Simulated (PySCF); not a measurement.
Molecule: `InChI=1S/C4H8F/c1-4(2)3-5/h3H2,1-2H3/q+1`.

Geometry:
```csv
atom,x (Å),y (Å),z (Å)
C1,-1.606,-0.886,0.274
C2,-0.483,0.025,0.119
C3,0.864,-0.438,-0.128
C4,-0.719,1.466,0.208
F5,0.386,2.203,0.033
H6,-1.356,-1.633,1.052
H7,-1.675,-1.496,-0.651
H8,-2.568,-0.404,0.485
H9,0.979,-1.526,-0.181
H10,1.528,0.010,0.642
H11,1.238,0.062,-1.046
H12,-1.506,1.729,-0.535
H13,-1.187,1.666,1.199
```

Total charge +1.

Geometry PBE0-D3(BJ)/def2-SVP throughout; GIAO in PySCF 2.14, gas phase, one conformer, non-relativistic; equivalent atoms averaged; functional PBE0.

For orientation, cc-pVTZ gives these shifts δ (against TMS, CFCl3 at the same level): C2 337.1, C4 99.1, C1/C3 44.4, F5 -193.0, H12/H13 6.46, H6/H7/H8/H9/H10/H11 4.07 ppm.

A run gave: C2 354.1, C4 107.8, C1/C3 51.9, F5 -198.7, H12/H13 6.92, H6/H7/H8/H9/H10/H11 4.61 ppm (shifts δ (against TMS, CFCl3 at the same level)).

Which basis set was used in that run?
A. IGLO-III
B. cc-pVDZ
C. pcSseg-0
D. aug-cc-pVDZ

## Answers

C. C4 tells them apart best: pcSseg-0 gives 107.8, IGLO-III gives 100.7, aug-cc-pVDZ gives 93.1, cc-pVDZ gives 93.6 ppm.

Wall times with 13 atoms in the input: PBE0/pcSseg-0 NMR shielding, 3.1 s; PBE0/cc-pVDZ NMR shielding, 6.5 s; PBE0/aug-cc-pVDZ NMR shielding, 14 s; PBE0/IGLO-III NMR shielding, 20 s; PBE0/cc-pVTZ NMR shielding, 22 s. They ran on one thread (processor not recorded). This isn't a like-for-like benchmark.
